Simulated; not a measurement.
The lattice constants in a series of structures.

Cell A: AlNi3 (Cu3Au type, Pm-3m), 4 atoms in the cell; spin state with PBE: parallel moments, net moment 0.3 μB a cell, k-point mesh 14×14×14 on the run's own vectors.
```
AlNi3
1.0
    3.56701     0.00000     0.00000
    0.00000     3.56701     0.00000
    0.00000     0.00000     3.56701
Al Ni
1 3
Direct
  0.00000   0.00000   0.00000
  0.00000   0.50000   0.50000
  0.50000   0.00000   0.50000
  0.50000   0.50000   0.00000
```

Cell B: GaNi3 (Cu3Au type, Pm-3m), 4 atoms in the cell; this is a cell whose start was taken from, or built on, an entry of a structure database, and that this text hasn't matched to a measured one; spin state with PBE: parallel moments, net moment 0.5 μB a cell, k-point mesh 14×14×14 on the run's own vectors.
```
CELL_PARAMETERS angstrom
      3.58528     0.00000     0.00000
      0.00000     3.58528     0.00000
      0.00000     0.00000     3.58528
ATOMIC_POSITIONS crystal
  Ga 0.00000 0.00000 0.00000
  Ni 0.50000 0.00000 0.50000
  Ni 0.00000 0.50000 0.50000
  Ni 0.50000 0.50000 0.00000
```

Cell C: FeNi3 (Cu3Au type, Pm-3m), 4 atoms in the cell; spin state with PBE: net moment 4.8 μB a cell, k-point mesh 14×14×14 on the run's own vectors.
```
CELL_PARAMETERS angstrom
      3.54491     0.00000     0.00000
      0.00000     3.54491     0.00000
      0.00000     0.00000     3.54491
ATOMIC_POSITIONS crystal
  Fe 0.00000 0.00000 0.00000
  Ni 0.00000 0.50000 0.50000
  Ni 0.50000 0.00000 0.50000
  Ni 0.50000 0.50000 0.00000
```

Plane-wave PAW calculations with the program, its default PAW set. Each column's cells are at rest at that level. Cells are local rest points, mostly with their start's symmetry. The meshes named are those of the closing points. Distinct lengths of the conventional cell; for sheets those of the run's cell.

Values (Å):

| system | PBE | r2SCAN (own geometry) |
|---|---|---|
| A | 3.567 | 3.527 |
| B | 3.585 | 3.540 |
| C | 3.545 | 3.515 |

With PBE the first length is lowest for C and highest for B. With r2SCAN (own geometry) the first length is lowest for C and highest for B.
